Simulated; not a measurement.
Two structures of C2H4ClF, closed shell, reached by relaxing down either side of one saddle point (PBE0-D4/def2-TZVP). Energies are electronic, without zero-point energy. Program: an electronic-structure code. Basis: def2-TZVPP and def2-QZVPP. Cores are frozen in the correlated methods. Extrapolation: Hartree–Fock as exp(−7.88 √X), correlation as X^−2.97. First:

F1  (-1.271, -1.148, -0.286)
C2  (-0.463, -0.075, -0.518)
H3  (-0.082, -0.159, -1.537)
Cl4  (-1.464, 1.400, -0.493)
C5  (0.619, -0.013, 0.518)
H6  (1.203, -0.935, 0.482)
H7  (1.278, 0.834, 0.324)
H8  (0.181, 0.096, 1.510)
(Å)

Second:

F1  (-1.407, -1.477, 1.320)
C2  (0.027, 0.362, -0.847)
H3  (-0.058, -0.388, -1.624)
Cl4  (-1.025, 1.696, -1.080)
C5  (0.865, 0.259, 0.175)
H6  (1.513, -0.607, 0.246)
H7  (0.943, 1.027, 0.934)
H8  (-0.858, -0.872, 0.875)
(Å)

(1) Which bonds change from the first to the second?

(2) Give the saddle point's structure and its height above each. (Judge from chemistry; the value comes from the calculation.)

The T1 diagnostic stays at or below 0.020.

Answers

(1) C₂H₄ClF (CC(F)Cl) → C₂H₃Cl (C=CCl) + HF; bonds formed: F1–H8; bonds broken: F1–C2, C5–H8.

(2) By the calculation: 2.898 eV above the first and 2.282 eV above the second (CCSD(T) at an estimated basis limit (MP2 extrapolated from triple and quadruple zeta, plus CCSD(T) − MP2 in triple zeta)).
| atom | x (Å) | y (Å) | z (Å) |
| --- | --- | --- | --- |
| F1 | -1.3808 | -0.9864 | 0.4772 |
| C2 | -0.2215 | 0.1284 | -0.6200 |
| H3 | -0.2734 | -0.6151 | -1.4036 |
| Cl4 | -1.1748 | 1.4947 | -0.9118 |
| C5 | 0.7514 | 0.1071 | 0.3858 |
| H6 | 1.5809 | -0.5757 | 0.2386 |
| H7 | 0.9473 | 1.0239 | 0.9270 |
| H8 | -0.2292 | -0.5769 | 0.9067 |

For scale, one of the runs: CCSD(T)/def2-TZVPP, 191 basis functions, launched by `dft run in.yaml --threads 2 --pin off --events-out ev --progress --plain --max-ram 4352MiB`. Time: 80 s of wall clock on 2 CPU threads of an Arm Neoverse V1; the host was shared. Peak host memory: 2.2 GiB.
